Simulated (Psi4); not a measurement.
**UBLYP/aug-cc-pVTZ run of SiCl (SMILES [Si]Cl)**

Aim: the energy change on altering one bond length of SiCl at UBLYP/aug-cc-pVTZ, from 2 runs. 

The results are computed with Psi4 1.11.

4 further runs of the same task are left out: 2 that didn't finish, 2 set aside as unsound or not needed.

## 1. The molecule

SiCl has 2 atoms, charge 0, and is taken as a doublet. As SMILES, `[Si]Cl`. The shape is that of a PBE0-D4/def2-TZVP optimisation.

Bond lengths: Si1–Cl2 2.067 Å.

## 2. Energy and forces at UBLYP/aug-cc-pVTZ

Input file run.py:

```python
import psi4

psi4.set_memory('1600 MB')
psi4.set_num_threads(1)
psi4.core.set_output_file('psi4.out', False)

mol = psi4.geometry("""
0 2
Si
Cl 1 2.067112
symmetry c1
no_reorient
no_com
""")

psi4.set_options({
    'basis': 'aug-cc-pVTZ',
    'reference': 'uks',
    'puream': True,
    'e_convergence': 1e-09,
    'd_convergence': 1e-08,
    'scf_type': 'pk',
    'dft_radial_points': 99,
    'dft_spherical_points': 590,
    'maxiter': 100,
})

E = psi4.gradient('blyp', molecule=mol)
print('gradient / Eh bohr^-1')
print(E.np.round(6))
```

On the command line:

```
$ python run.py
```

psi4.out:

```text
[...]
  Running in c1 symmetry.
[...]
  Nuclear repulsion =   60.927601474646757
[...]
  Multiplicity = 2
[...]
  Nalpha       = 16
  Nbeta        = 15
[...]
    Number of basis functions: 100
[...]
   @UKS iter   1:  -749.63606601826041   -1.95443e-01   3.84578e-03 ADIIS/DIIS
[...]
   @UKS iter  11:  -749.69874379139833   -3.06954e-12   3.35030e-09 DIIS
[...]
   @S^2 Observed:                7.539223832E-01
[...]
    Orbital Energies [Eh]
    ---------------------
    Alpha Occupied:
       1A   -100.776891     2A    -65.547453     3A     -9.192536
       4A     -7.021035     5A     -7.018802     6A     -7.016953
       7A     -5.103672     8A     -3.527133     9A     -3.521445
      10A     -3.520920    11A     -0.761901    12A     -0.442644
      13A     -0.315623    14A     -0.312758    15A     -0.294062
      16A     -0.144763
    Alpha Virtual:
      17A     -0.137213    18A     -0.035482    19A     -0.001315
      20A      0.021906    21A      0.024607    22A      0.036117
      23A      0.051338    24A      0.058364    25A      0.061506
[...]
  @UKS Final Energy:  -749.69874379139833
   => Energetics <=
    Nuclear Repulsion Energy =             60.9276014746467567
    One-Electron Energy =               -1157.4644386320690046
    Two-Electron Energy =                 395.9033945188763255
    DFT Exchange-Correlation Energy =     -49.0653011528524274
    Empirical Dispersion Energy =           0.0000000000000000
    VV10 Nonlocal Energy =                  0.0000000000000000
    Total Energy =                       -749.6987437913983285
[...]
 Multipole Moments:
 ------------------------------------------------------------------------------------
     Multipole            Electronic (a.u.)      Nuclear  (a.u.)        Total (a.u.)
 ------------------------------------------------------------------------------------
 L = 1.  Multiply by 2.5417464519 to convert [e a0] to [Debye]
 Dipole X            :         -0.0000000            0.0000000           -0.0000000
 Dipole Y            :          0.0000000            0.0000000            0.0000000
 Dipole Z            :          0.5922191           -0.8660900           -0.2738709
 Magnitude           :                                                    0.2738709
[...]
  -Total Gradient:
     Atom            X                  Y                   Z
    ------   -----------------  -----------------  -----------------
       1       -0.000000000000    -0.000000000000     0.014204775259
       2        0.000000000000     0.000000000000    -0.014203724911
[...]
```

On the terminal:

```text
gradient / Eh bohr^-1
[[-0.       -0.        0.014205]
 [ 0.        0.       -0.014204]]
```

Wall time 36 s (1 thread of Intel Xeon Platinum 8488C (Sapphire Rapids), shared host); peak memory 0.91 GiB.

## 3. The distorted shape: the energy at UBLYP/aug-cc-pVTZ

Input file job.dat:

```
memory 1600 MB

molecule geom {
  0 2
  Si     2.292705    -0.763516     1.175512
  Cl    -0.881810     0.293660    -0.452120
  symmetry c1
}

set basis aug-cc-pVTZ
set reference uks
set puream true
set e_convergence 1e-09
set d_convergence 1e-08
set scf_type pk
set dft_radial_points 99
set dft_spherical_points 590
set maxiter 100

e, wfn = energy('blyp', return_wfn=True)
oeprop(wfn, 'MAYER_INDICES', 'MULLIKEN_CHARGES', 'DIPOLE')
```

On the command line:

```
$ psi4 -n 1 job.dat job.out
```

job.out:

```text
[...]
  Running in c1 symmetry.
[...]
  Nuclear repulsion =   33.848682203176132
[...]
  Multiplicity = 2
[...]
  Nalpha       = 16
  Nbeta        = 15
[...]
    Number of basis functions: 100
[...]
   @UKS iter   1:  -749.40419120802687   -3.02455e-01   5.07836e-03 DIIS/ADIIS
[...]
   @UKS iter  56:  -749.59048513330072   -8.21956e-11   3.73034e-09 DIIS
[...]
   @S^2 Observed:                9.388568049E-01
[...]
    Orbital Energies [Eh]
    ---------------------
    Alpha Occupied:
       1A   -100.708522     2A    -65.631444     3A     -9.121080
       4A     -6.950132     5A     -6.947025     6A     -6.944979
       7A     -5.182043     8A     -3.605014     9A     -3.603322
      10A     -3.598777    11A     -0.647943    12A     -0.468623
      13A     -0.233787    14A     -0.220219    15A     -0.218747
      16A     -0.212740
    Alpha Virtual:
      17A     -0.208784    18A     -0.191908    19A     -0.017208
      20A      0.013459    21A      0.014635    22A      0.016331
      23A      0.040014    24A      0.042513    25A      0.047610
[...]
  @UKS Final Energy:  -749.59048513330072
   => Energetics <=
    Nuclear Repulsion Energy =             33.8486822031761321
    One-Electron Energy =               -1103.6450315225465602
    Two-Electron Energy =                 369.1431638657814460
    DFT Exchange-Correlation Energy =     -48.9372996797117210
    Empirical Dispersion Energy =           0.0000000000000000
    VV10 Nonlocal Energy =                  0.0000000000000000
    Total Energy =                       -749.5904851333007173
[...]
 Multipole Moments:
 ------------------------------------------------------------------------------------
     Multipole            Electronic (a.u.)      Nuclear  (a.u.)        Total (a.u.)
 ------------------------------------------------------------------------------------
 L = 1.  Multiply by 2.5417464519 to convert [e a0] to [Debye]
 Dipole X            :          0.0000000            0.0000000            0.0000000
 Dipole Y            :          0.0000000           -0.0000000            0.0000000
 Dipole Z            :          1.2153774            1.5589613            2.7743387
 Magnitude           :                                                    2.7743387
[...]
  Mulliken Charges: (a.u.)
   Center  Symbol    Alpha    Beta     Spin     Total
       1    SI     7.47029  6.10129  1.36900  0.42841
       2    CL     8.52971  8.89871 -0.36900 -0.42841
   Total alpha = 16.00000, Total beta = 15.00000, Total charge = -0.00000
  Mayer Bond Indices:
  Total Bond Index:
  Irrep: 1 Size: 2 x 2
                 1                   2
[...]
```

It took 35 s on 1 thread of Intel Xeon Platinum 8488C (Sapphire Rapids), shared host; peak memory 0.89 GiB.

## 4. Outcome

Level: UBLYP/aug-cc-pVTZ.

```
                                                           quantity          value
                                          first shape: total energy  -749.69874 Eh
                                         first shape: dipole moment         0.70 D
                    first shape: HOMO energy (highest over α and β)       -3.94 eV
                     first shape: LUMO energy (lowest over α and β)       -3.73 eV
                                                  first shape: ⟨S²⟩          0.754
                              first shape: largest force on an atom     0.730 eV/Å
                                      distorted shape: total energy  -749.59049 Eh
                                     distorted shape: dipole moment         7.05 D
                distorted shape: HOMO energy (highest over α and β)       -5.79 eV
                 distorted shape: LUMO energy (lowest over α and β)       -5.68 eV
                                              distorted shape: ⟨S²⟩          0.939
energy change with the Si1–Cl2 bond stretched from 2.067 to 3.721 Å       2.946 eV
```

With the Si1–Cl2 bond stretched from 2.067 to 3.721 Å the energy rises by 2.95 eV (68 kcal/mol). The first shape isn't relaxed at this level, so the change isn't measured from a minimum. The largest force (first shape) is 0.73 eV/Å: the shape isn't a stationary point for this species at this level. ⟨S²⟩ (distorted shape) is 0.94 where a pure doublet has 0.75: the reference is spin-contaminated.
